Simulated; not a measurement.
# RPA@PBE0/cc-pVTZ run of HCN (SMILES C#N)

What is the vertical singlet–triplet gap of HCN at RPA@PBE0/cc-pVTZ? 

The calculation is run with an electronic-structure code.

49 further runs of the same task are left out: 4 that didn't finish, 45 set aside as unsound or not needed.

## 1. The structure to begin with

HCN has 3 atoms, charge 0, and is taken as a singlet. SMILES: `C#N`. The coordinates come from a PBE0-D4/def2-TZVP relaxation.

Bond lengths: C1–N2 1.146 Å, C1–H3 1.069 Å. Angles: N2–C1–H3 180.0°.

## 2. A single-point energy at RPA@PBE0/cc-pVTZ

input.yaml reads:

```yaml
crystal:
  periodic: [false, false, false]
  atoms:
    - {symbol: C, position_ang: [-0.005600, -0.024400, -0.005600]}
    - {symbol: "N", position_ang: [0.252000, 1.061000, 0.255200]}
    - {symbol: H, position_ang: [-0.246400, -1.036600, -0.249500]}
basis:
  gaussian: {orbitals: cc-pVTZ}
hamiltonian: {xc: {name: PBE0}}
correlation: {method: rpa, frozen_orbitals: {C: 1, H: 0, "N": 1}}
accuracy: high
```

Command:

```console
$ dft run input.yaml --threads 1 --pin off --max-ram 3480MiB --events-out events.jsonl --progress --plain --runs-dir runs
```

Log:

```text
Warning: RAYON_NUM_THREADS=1 ignored (pool sized by the plan → 1); use --threads N
Functional definition: PBE0
  name "PBE0"
  parameter a = 0.25
  parameter kappa = 0.804
  parameter beta = 0.06672455060314922
  exchange = (1 - a)*pbe_x(kappa = kappa, mu = beta*pi^2/3) + a*exact_x
  correlation = pbe_c(beta = beta)
1074 factors; integrals over basis functions are off by at most 2.9e-9 eV
mean field evaluation 1: about -2536.9865 eV, gradient 3.9e1 eV
mean field evaluation 2: about -2536.9854 eV, gradient 3.9e1 eV
mean field evaluation 4: about -2539.3694 eV, gradient 1.7e1 eV
mean field evaluation 8: about -2539.9737 eV, gradient 5.2e-2 eV
mean field evaluation 16: about -2539.9737 eV, gradient 3.4e-8 eV
mean field -2539.97367792 eV, -93.3423110077 hartree, gradient 4.1e-8 eV, S^2 0.000000; 0 other end points of the search recorded, 0 dependent functions left out
2 core orbitals not correlated: weight in the atoms' cores, before any rotation towards them, 1.000 or more for the frozen orbitals, at most 0.000 for the correlated occupied ones
reference -2527.94012774 eV, -92.9000861951 hartree; 5, 5 occupied and 67, 67 virtual orbitals, 1074 factors
Total energy: -2541.14413743 eV, -93.3853246012 hartree
```

It took 2.5 s on 1 thread of Arm Neoverse V1, shared host; peak memory 0.15 GiB.

## 3. The triplet at the same level

run.yaml reads:

```yaml
basis:
  gaussian:
    orbitals: cc-pVTZ
crystal:
  periodic: [false, false, false]
  atoms:
    - {symbol: C, position_ang: [-0.005600, -0.024400, -0.005600]}
    - {symbol: N, position_ang: [0.252000, 1.061000, 0.255200]}
    - {symbol: H, position_ang: [-0.246400, -1.036600, -0.249500]}
accuracy: high
total_charge: 0
correlation:
  method: rpa
  frozen_orbitals: {C: 1, H: 0, "N": 1}
magnetization:
  spin_polarized: true
  initial_magnetization: 2
hamiltonian:
  xc: pbe0
```

Command:

```console
$ dft run run.yaml --threads 1 --pin off --max-ram 3480MiB --events-out events.jsonl --progress --plain --runs-dir runs
```

Log (excerpt; [...] marks lines left out):

```text
Warning: RAYON_NUM_THREADS=1 ignored (pool sized by the plan → 1); use --threads N
Functional definition: PBE0
  name "PBE0"
[...]
1074 factors; integrals over basis functions are off by at most 2.9e-9 eV
[...]
mean field -2533.35781744 eV, -93.0991826195 hartree, gradient 3.4e-8 eV, S^2 2.007123; 6 other end points of the search recorded, 0 dependent functions left out
2 core orbitals not correlated: weight in the atoms' cores, before any rotation towards them, 1.000 or more for the frozen orbitals, at most 0.000 for the correlated occupied ones
reference -2522.44772252 eV, -92.6982440260 hartree; 6, 4 occupied and 66, 68 virtual orbitals, 1074 factors
Total energy: -2534.23456245 eV, -93.1314024043 hartree
```

It took 52 s on 1 thread of Arm Neoverse V1, shared host; peak memory 0.18 GiB.

## 4. What came out

Level: RPA@PBE0/cc-pVTZ, 2 core orbitals frozen.

| quantity | value |
| --- | --- |
| singlet: total energy | -93.38532 Eh |
| singlet: RPA correlation energy (valence) | -485.2 mEh |
| triplet: total energy | -93.13140 Eh |
| triplet: RPA correlation energy (valence) | -433.2 mEh |
| triplet: ⟨S²⟩ of the reference determinant | 2.007 |
| vertical energy of the triplet above the singlet | 6.910 eV |

**Reading.** At this shape the triplet lies 6.91 eV (667 kJ/mol) above the singlet.
